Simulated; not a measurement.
# C5H4S: structure from calculated spectroscopic constants

These gas-phase data were calculated for one isomer of C5H4S at PBE0-D3(BJ)/def2-SVP (harmonic, unscaled wavenumbers; equilibrium rotational constants with average atomic masses):

```
rotational constants            : 5.199, 2.591, 1.729 GHz
all wavenumbers above 1500 cm⁻¹ : 3283, 3271, 3237, 3174, 1795, 1559
```

Candidates:

(1) `S=C1C=CC=C1`, a singlet
(2) `C=C1C=CC1=S`, a singlet

Q: Which structure fits? Where the bands don't settle it, estimate the moments of inertia from typical bond lengths.

A: Candidate (2). The rotational constants decide: (1) would give 8.344, 2.233, 1.762 GHz.

The same quantities for all candidates:

```tsv
	rotational constants (GHz)	wavenumbers above 1500 cm⁻¹	E above the lowest, PBE0-D3(BJ)/def2-SVP (kcal/mol)
(1)	8.344, 2.233, 1.762	3282, 3280, 3249, 3239, 1654, 1600	0.0
(2)	5.199, 2.591, 1.729	3283, 3271, 3237, 3174, 1795, 1559	22.5
```

Harmonic stretches to hydrogen usually lie a few per cent above observed fundamentals. Programs: an electronic-structure code.

Time and hardware: 4 timed runs behind this (inputs of 10 atoms) took 13 s to 2.1 min of wall time each, on 2 threads of Arm Neoverse V1. Launch command: `dft run input.yaml --threads 2 --pin off --max-ram 4350MiB --events-out events.jsonl --progress --plain --runs-dir runs`. The hosts were shared with other jobs. The program was a development build.
